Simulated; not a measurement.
# Which method gave which barrier?

Saddle point of C$_{3}$H$_{7}$F, singlet (C₃H₇F (CC(C)F) → C₃H₆ (C=CC) + HF; bonds formed: F1–H8; bonds broken: F1–C2, C5–H8), PBE0-D4/def2-TZVP structure:

F1  (1.283, -1.374, 0.201)
C2  (0.345, 0.307, -0.158)
C3  (-0.679, -0.186, -1.101)
H4  (1.247, 0.726, -0.590)
C5  (0.102, 0.493, 1.209)
H6  (0.726, 1.188, 1.759)
H7  (-0.907, 0.338, 1.577)
H8  (0.732, -0.640, 1.132)
H9  (-1.418, -0.805, -0.593)
H10  (-1.195, 0.693, -1.510)
H11  (-0.236, -0.740, -1.926)
(Å)

Basis: def2-TZVPP, with def2-QZVPP for the basis limit; cores frozen in the correlated methods. Extrapolation: Hartree–Fock as exp(−7.88 √X), correlation as X^−2.97. Four methods, as single points on the PBE0-D4 structures, gave these electronic barriers from the start structure: 211.4, 245.3, 257.3, 307.9 kJ/mol.

Question: The methods were, in alphabetical order, BLYP-D4, HF, MP2, PBE0-D4. Which gave which? (Judge from chemistry; the calculation decides.)

Answer: The calculation gives: BLYP-D4 211.4; PBE0-D4 245.3; MP2 257.3; HF 307.9 kJ/mol. For comparison, CCSD(T) at an estimated basis limit (MP2 extrapolated from triple and quadruple zeta, plus CCSD(T) − MP2 in triple zeta) gives 254.2 kJ/mol.

T1 diagnostic: at most 0.019.

For scale, one of the runs: CCSD(T)/def2-TZVPP, 222 basis functions, launched by `dft run in.yaml --threads 4 --pin off --events-out ev --progress --plain --max-ram 9574MiB`. Hardware: 4 CPU threads of an Intel Xeon Platinum 8259CL, shared host. Wall time 50 s; peak host memory 3.8 GiB.
